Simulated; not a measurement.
# One shape, several levels: C3H8O2 (1,2-propanediol)

We compute a comparison of 6 runs (HF/3-21G, HF/cc-pVDZ, BLYP/cc-pVDZ, CAM-B3LYP/cc-pVDZ, wB97M-V/cc-pVDZ, CCSD/cc-pVDZ) of C3H8O2 (1,2-propanediol). 

The calculation is run with an electronic-structure code.

49 further runs of the same task are left out: 49 set aside as unsound or not needed. Runs told in other sessions of the task aren't counted.

### 1 The structure to begin with

C3H8O2 has 13 atoms, charge 0, and is taken as a singlet. SMILES: `CC(O)CO`. The C4–H11 distance was set to 1.976 Å, away from the relaxed value. At this shape a bond of the SMILES string is far longer than usual.

Bond lengths: C1–C2 1.509 Å, C2–O3 1.411 Å, C2–C4 1.513 Å, C4–O5 1.418 Å, C1–H6 1.091 Å, C1–H7 1.093 Å, C1–H8 1.092 Å, C2–H9 1.102 Å, O3–H10 0.964 Å, C4–H12 1.098 Å, O5–H13 0.959 Å. Some angles: C1–C2–O3 108.2°, C1–C2–C4 112.0°, O3–C2–C4 109.9°, C2–C4–O5 107.0°, C1–C2–H9 109.5°, O3–C2–H9 109.7°, C4–C2–H9 107.6°, C2–C1–H6 110.0°, C2–C1–H7 110.4°, C2–C1–H8 111.0°.

### 2 The energy at HF/3-21G (run 1)

molecule.yaml

```yaml
crystal:
  periodic: [false, false, false]
  atoms:
    - {symbol: C, position_ang: [-1.539054, 0.868678, -0.171510]}
    - {symbol: C, position_ang: [-0.223894, 0.910988, -0.910290]}
    - {symbol: O, position_ang: [0.678726, 1.694978, -0.160130]}
    - {symbol: C, position_ang: [0.350876, -0.472412, -1.123760]}
    - {symbol: O, position_ang: [1.598226, -0.306232, -1.776300]}
    - {symbol: H, position_ang: [-1.916304, 1.881308, -0.023090]}
    - {symbol: H, position_ang: [-1.410234, 0.407128, 0.810530]}
    - {symbol: H, position_ang: [-2.284844, 0.301808, -0.733280]}
    - {symbol: H, position_ang: [-0.374594, 1.364908, -1.902710]}
    - {symbol: H, position_ang: [1.546166, 1.561598, -0.558370]}
    - {symbol: H, position_ang: [0.582560, -1.347000, 0.633390]}
    - {symbol: H, position_ang: [-0.336444, -1.075372, -1.731700]}
    - {symbol: H, position_ang: [2.093126, -1.125792, -1.724520]}
basis:
  gaussian:
    orbitals: 3-21G.json
hamiltonian:
  xc: hf
accuracy: high
output:
  orbitals: {seedname: orbitals}
```

The basis set 3-21G is read from a file made from the Basis Set Exchange's data (not shown).

The run is started by

```console
dft run molecule.yaml --threads 1 --pin off --max-ram 3480MiB --events-out events.jsonl --progress --plain --runs-dir runs
```

What it wrote:

```text
Warning: RAYON_NUM_THREADS=1 ignored (pool sized by the plan → 1); use --threads N
Functional definition: HF
  name "HF"
  exchange = exact_x
  correlation = 0
1465 factors; integrals over basis functions are off by at most 1.1e-8 eV
mean field evaluation 1: about -7244.0721 eV, gradient 3.6e1 eV
mean field evaluation 2: about -7244.6282 eV, gradient 3.7e1 eV
mean field evaluation 4: about -7247.4953 eV, gradient 3.3e0 eV
mean field evaluation 8: about -7247.5386 eV, gradient 2.7e-1 eV
mean field evaluation 16: about -7247.5390 eV, gradient 8.1e-9 eV
mean field -7247.53895395 eV, -266.3421439992 hartree, gradient 2.5e-8 eV, S^2 0.000000; 0 other end points of the search recorded, 0 dependent functions left out
reference -7247.53895395 eV, -266.3421439992 hartree; 21, 21 occupied and 40, 40 virtual orbitals, 1465 factors
Total energy: -7247.53895395 eV, -266.3421439992 hartree
```

It took 0.74 s on 1 thread of Arm Neoverse V2, shared host; peak memory 0.14 GiB.

### 3 The energy at HF/cc-pVDZ (run 2)

job.yaml

```yaml
crystal:
  periodic: [false, false, false]
  atoms:
    - {symbol: C, position_ang: [-1.539054, 0.868678, -0.171510]}
    - {symbol: C, position_ang: [-0.223894, 0.910988, -0.910290]}
    - {symbol: O, position_ang: [0.678726, 1.694978, -0.160130]}
    - {symbol: C, position_ang: [0.350876, -0.472412, -1.123760]}
    - {symbol: O, position_ang: [1.598226, -0.306232, -1.776300]}
    - {symbol: H, position_ang: [-1.916304, 1.881308, -0.023090]}
    - {symbol: H, position_ang: [-1.410234, 0.407128, 0.810530]}
    - {symbol: H, position_ang: [-2.284844, 0.301808, -0.733280]}
    - {symbol: H, position_ang: [-0.374594, 1.364908, -1.902710]}
    - {symbol: H, position_ang: [1.546166, 1.561598, -0.558370]}
    - {symbol: H, position_ang: [0.582560, -1.347000, 0.633390]}
    - {symbol: H, position_ang: [-0.336444, -1.075372, -1.731700]}
    - {symbol: H, position_ang: [2.093126, -1.125792, -1.724520]}
basis:
  gaussian:
    orbitals: cc-pVDZ
magnetization:
  spin_polarized: false
  initial_magnetization: 0
hamiltonian:
  xc: hf
accuracy: high
output:
  orbitals: {seedname: orbitals}
```

The run is started by

```console
dft run job.yaml --threads 1 --pin off --max-ram 3480MiB --events-out events.jsonl --progress --plain --runs-dir runs
```

What it wrote:

```text
Warning: RAYON_NUM_THREADS=1 ignored (pool sized by the plan → 1); use --threads N
[... 4 set-up lines as earlier in the session ...]
2687 factors; integrals over basis functions are off by at most 3.6e-9 eV
mean field evaluation 1: about -7284.8474 eV, gradient 4.0e1 eV
mean field evaluation 2: about -7285.0485 eV, gradient 4.0e1 eV
mean field evaluation 4: about -7288.7458 eV, gradient 4.5e0 eV
mean field evaluation 8: about -7288.8148 eV, gradient 3.3e-1 eV
mean field evaluation 16: about -7288.8154 eV, gradient 1.1e-8 eV
mean field -7288.81537975 eV, -267.8590246694 hartree, gradient 1.0e-8 eV, S^2 0.000000; 0 other end points of the search recorded, 0 dependent functions left out
reference -7288.81537975 eV, -267.8590246694 hartree; 21, 21 occupied and 89, 89 virtual orbitals, 2687 factors
Total energy: -7288.81537975 eV, -267.8590246694 hartree
```

Wall time 4.5 s (1 thread of Arm Neoverse V2, shared host); peak memory 0.38 GiB.

### 4 A single-point energy at BLYP/cc-pVDZ (run 3)

run.yaml

```yaml
basis:
  gaussian:
    orbitals: cc-pVDZ
crystal:
  periodic: [false, false, false]
  atoms:
    - symbol: C
      position_ang: [-1.539054, 0.868678, -0.171510]
    - symbol: C
      position_ang: [-0.223894, 0.910988, -0.910290]
    - symbol: O
      position_ang: [0.678726, 1.694978, -0.160130]
    - symbol: C
      position_ang: [0.350876, -0.472412, -1.123760]
    - symbol: O
      position_ang: [1.598226, -0.306232, -1.776300]
    - symbol: H
      position_ang: [-1.916304, 1.881308, -0.023090]
    - symbol: H
      position_ang: [-1.410234, 0.407128, 0.810530]
    - symbol: H
      position_ang: [-2.284844, 0.301808, -0.733280]
    - symbol: H
      position_ang: [-0.374594, 1.364908, -1.902710]
    - symbol: H
      position_ang: [1.546166, 1.561598, -0.558370]
    - symbol: H
      position_ang: [0.582560, -1.347000, 0.633390]
    - symbol: H
      position_ang: [-0.336444, -1.075372, -1.731700]
    - symbol: H
      position_ang: [2.093126, -1.125792, -1.724520]
hamiltonian:
  xc: {name: BLYP}
accuracy: high
output: {orbitals: {seedname: orbitals}}
```

The run is started by

```console
dft run run.yaml --threads 1 --pin off --max-ram 3480MiB --events-out events.jsonl --progress --plain --runs-dir runs
```

What it wrote:

```text
Warning: RAYON_NUM_THREADS=1 ignored (pool sized by the plan → 1); use --threads N
Functional definition: BLYP
  name "BLYP"
  parameter beta = 0.0042
  parameter a = 0.04918
  parameter b = 0.132
  parameter c = 0.2533
  parameter d = 0.349
  exchange = b88_x(beta = beta)
  correlation = lyp_c(a = a, b = b, c = c, d = d)
2687 factors; integrals over basis functions are off by at most 3.6e-9 eV
mean field evaluation 1: about -7315.7688 eV, gradient 7.8e1 eV
mean field evaluation 2: about -7280.7240 eV, gradient 1.4e2 eV
mean field evaluation 4: about -7329.5187 eV, gradient 1.3e1 eV
mean field evaluation 8: about -7329.8701 eV, gradient 7.0e-1 eV
mean field evaluation 16: about -7329.8635 eV, gradient 1.3e-4 eV
mean field -7329.86351213 eV, -269.3675157108 hartree, gradient 5.0e-8 eV, S^2 0.000000; 0 other end points of the search recorded, 0 dependent functions left out
reference -7329.86357260 eV, -269.3675179331 hartree; 21, 21 occupied and 89, 89 virtual orbitals, 2687 factors
Total energy: -7329.86357260 eV, -269.3675179331 hartree
```

Run time: 9 s. Hardware: 1 thread of Arm Neoverse V2, shared host; peak memory 0.35 GiB.

Runs 4 to 5 aren't shown in full; the table further down has their settings and results.

### 5 A single-point energy at CCSD/cc-pVDZ (run 6)

input.yaml

```yaml
crystal:
  periodic: [false, false, false]
  atoms:
    - {symbol: C, position_ang: [-1.539054, 0.868678, -0.171510]}
    - {symbol: C, position_ang: [-0.223894, 0.910988, -0.910290]}
    - {symbol: O, position_ang: [0.678726, 1.694978, -0.160130]}
    - {symbol: C, position_ang: [0.350876, -0.472412, -1.123760]}
    - {symbol: O, position_ang: [1.598226, -0.306232, -1.776300]}
    - {symbol: H, position_ang: [-1.916304, 1.881308, -0.023090]}
    - {symbol: H, position_ang: [-1.410234, 0.407128, 0.810530]}
    - {symbol: H, position_ang: [-2.284844, 0.301808, -0.733280]}
    - {symbol: H, position_ang: [-0.374594, 1.364908, -1.902710]}
    - {symbol: H, position_ang: [1.546166, 1.561598, -0.558370]}
    - {symbol: H, position_ang: [0.582560, -1.347000, 0.633390]}
    - {symbol: H, position_ang: [-0.336444, -1.075372, -1.731700]}
    - {symbol: H, position_ang: [2.093126, -1.125792, -1.724520]}
basis:
  gaussian: {orbitals: cc-pVDZ}
correlation: {method: ccsd, frozen_orbitals: {C: 1, H: 0, O: 1}}
accuracy: high
scf: {omitted_lower_state_checks: [cluster_reference, increment]}
```

The run is started by

```console
dft run input.yaml --threads 1 --pin off --max-ram 3480MiB --events-out events.jsonl --progress --plain --runs-dir runs
```

What it wrote:

```text
Warning: RAYON_NUM_THREADS=1 ignored (pool sized by the plan → 1); use --threads N
[... 12 lines left out ...]
5 core orbitals not correlated: weight in the atoms' cores, before any rotation towards them, 1.000 or more for the frozen orbitals, at most 0.000 for the correlated occupied ones
[... 27 lines left out ...]
Total energy: -7312.68974634 eV, -268.7363914587 hartree
Checks for a lower state left out: cluster_reference, increment
```

Run time: 48 s. Hardware: 1 thread of Arm Neoverse V2, shared host; peak memory 1.1 GiB.

### 6 All runs side by side

| run | level | frozen core orbitals | energy (Eh) | HOMO energy (eV) | LUMO energy (eV) | HOMO–LUMO gap (eV) | wall time |
| --- | --- | --- | --- | --- | --- | --- | --- |
| 1 | HF/3-21G | – | -266.342144 | -9.72 | 2.63 | 12.35 | 0.74 s |
| 2 | HF/cc-pVDZ | – | -267.859025 | -9.83 | 2.26 | 12.08 | 4.5 s |
| 3 | BLYP/cc-pVDZ | – | -269.367518 | -5.66 | -2.14 | 3.52 | 9 s |
| 4 | CAM-B3LYP/cc-pVDZ | – | -269.340069 | -8.48 | -0.25 | 8.23 | 12 s |
| 5 | wB97M-V/cc-pVDZ | – | -269.345577 | -9.25 | 0.69 | 9.94 | 98 s |
| 6 | CCSD/cc-pVDZ | 5 | -268.736391 | – | – | – | 48 s |

### 7 Summary of results

| quantity | value |
| --- | --- |
| run 6: total energy | -268.73639 Eh |
| run 6: correlation energy (5 core orbitals frozen) | -877.4 mEh |
| run 6: T1 diagnostic | 0.015 |

**Reading.** Over runs 1, 2, 3, 4, 5 the HOMO–LUMO gap runs from 3.52 eV (BLYP/cc-pVDZ) to 12.35 eV (HF/3-21G). The two ends differ in method and basis. Totals of different functionals can't be ranked against each other. In run 6 the log says that unrestricted orbitals would lower the reference, so the values rest on an unstable closed-shell determinant (other closed-shell runs at this shape may share the fault). In all runs a closed-shell determinant meets a far-stretched bond; if it breaks into open shells, such a determinant describes it badly, and no broken-symmetry solution was shown. All runs together took 2.9 min, the longest 98 s.
